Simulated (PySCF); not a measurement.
**Simulated characterisation data**

- shieldings: GIAO PBE0/pcSseg-1
- GFN2-xTB geometry
- spin–spin couplings from B3LYP/pcJ-1
- code: PySCF 2.14.0 with density-fitted response routines
- one conformer, no solvent model, non-relativistic Hamiltonian, equivalent nuclei averaged

Shifts are taken against calculated references (same method and geometry level): ¹H (σref 31.72), ¹³C (σref 186.93) against TMS. Multiplet labels drop J under 1 Hz and among equivalent protons, and merge close values. Unscaled 3J(H,H) run several per cent high. Shifts are as computed. Against solution values, carbons near 30 ppm lie about +3 ppm off and those near 130 ppm about +5 ppm. Of 1211 compounds with measured shifts, 218 miss one by over three times the rms of a fit or turn the order of signals round; such compounds aren't used in these exercises. Across acyclic CH2–CH2 and CH–CH2 bonds, 3J(H,H) assumes equally populated rotamers. For the larger molecules the spin–dipole term is left out of H,H and C,H couplings. OH and NH positions are gas-phase values without hydrogen bonding to other molecules.

Compound 1 (CH6N2). ¹H NMR (600 MHz, computed): δ 2.91 (br s, 2H), 2.65 (s, 3H), 2.09 (br s, 1H). ¹³C{¹H} NMR (computed): δ 43.3. Structure: methylhydrazine.

Compound 2 (C5H8). ¹H NMR (600 MHz, computed): δ 2.14 (td, J = 7.6, 3.7 Hz, 2H), 1.66 (sext, J = 7.7 Hz, 2H), 1.34 (t, J = 3.7 Hz, 1H), 1.00 (t, J = 7.8 Hz, 3H). ¹³C{¹H} NMR (computed): δ 89.2 (C), 74.2 (CH), 28.6 (CH2), 23.6 (CH2), 17.1 (CH3). Structure: `InChI=1S/C5H8/c1-3-5-4-2/h1H,4-5H2,2H3`.

Wall times with 9 to 13 atoms in the input: PBE0/pcSseg-1 NMR shielding (2 runs), 6.1 to 12 s each; B3LYP/pcJ-1 indirect spin-spin coupling (2 runs), 15 to 49 s each. They ran on one thread (processor not recorded). Each time covers all that its run computed.
